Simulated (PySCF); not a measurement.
Isomers of C4H11N and their computed core-level spectra.

Method used: delta-SCF UKS SCAN, pcX-2 on the ionised atom, pcseg-1 elsewhere, spin-free X2C (PySCF). Geometries: GFN2-xTB; isolated species, one conformer each.

Line lists (1s up to Mg, 2p3/2 beyond; areas count atoms within a level, one atom standing for each set equivalent by bonding):
1. C 1s: 290.26 (area 3), 291.26 (area 1) eV; N 1s: 404.58 eV
2. C 1s: 290.38 (area 1), 291.10 (area 1), 291.11 (area 2) eV; N 1s: 404.49 eV
3. C 1s: 290.28 (area 1), 290.49 (area 1), 290.49 (area 1), 291.17 (area 1) eV; N 1s: 404.77 eV

Structures:
A. `CC(C)(C)N`
B. `C(N)CCC`
C. `CCN(C)C`

Q: Which list belongs to which compound?

A: 
- 1 = A: no other candidate has these counts of sites. C 1s: 290.26 methyl carbon (×3), 291.26 sp3 carbon bound to nitrogen; N 1s: 404.58 primary amine nitrogen.
- 2 = C: no other candidate has these counts of sites. C 1s: 290.38 methyl carbon, 291.10 sp3 carbon bound to nitrogen, 291.11 N-methyl carbon (×2); N 1s: 404.49 tertiary amine nitrogen.
- 3 = B: no other candidate has these counts of sites. C 1s: 290.28 chain CH2 carbon, 290.49 chain CH2 carbon, 290.49 methyl carbon, 291.17 sp3 carbon bound to nitrogen; N 1s: 404.77 primary amine nitrogen.

Time and hardware: 3 timed runs behind this (inputs of 16 atoms) needed 33 to 45 s of wall time each, on one thread (processor not recorded).
